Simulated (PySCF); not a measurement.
Gas-phase reaction: 2 Al(CH₃)Cl₂ + 4 t-C₂H₂Cl₂ ⇌ 2 AlH(CH₃)₂ + 3 C₂Cl₄

Method: PySCF energies plus ideal-gas RRHO corrections (1 bar). † marks an energy on the PBE0/def2-TZVP geometry and frequencies; other levels use their own. MP2 and CCSD(T) freeze the core. 6-31G* has spherical d functions here. All species are closed-shell singlets. B3LYP is the form with VWN-RPA correlation. Methyl groups turn as free rotors in Al(CH₃)Cl₂, AlH(CH₃)₂. Al(CH₃)Cl₂, AlH(CH₃)₂: computed as isolated molecules; such fragments, hydroxides, amides, oligomers or adducts are transient or little studied in the gas. MP2 isn't extrapolated to the basis-set limit; its ΔH°(298 K) is 788.9 kJ in def2-SVP and 772.5 kJ in def2-TZVPP. CCSD(T) isn't extrapolated to the basis-set limit; its ΔH°(298 K) is 815.1 kJ in def2-SVP and 804.5 kJ in def2-TZVPP. The harmonic model lacks anharmonicity and excited electronic states, which grow with temperature; levels with a mode under 35 cm⁻¹ are left out. Soft modes under 120 cm⁻¹ make the harmonic entropy rough for C₂Cl₄.

```
level                ΔE electronic, kJ  ΔH°(298 K), kJ  ΔS°(298 K), J/K  ΔG°(1400 K), kJ
-------------------  -----------------  --------------  ---------------  ---------------
B3LYP/6-31G*                       866             831             -186             1066
B3LYP/def2-TZVP†                   861             827             -185             1060
CCSD(T)/def2-TZVPP†                839             804             -185             1037
HF/6-31G*                         1002             962             -192             1204
MP2/def2-TZVPP†                    807             772             -185             1005
PBE/def2-SVP                       775             743             -180              969
PBE0/def2-SVP†                     819             785             -185             1018
ωB97M-V/def2-TZVP†                 818             783             -185             1016
ωB97X-V/def2-TZVP†                 811             777             -185             1010
```
ΔH° is lowest at PBE/def2-SVP and highest at HF/6-31G*. No reference value is set beside these.
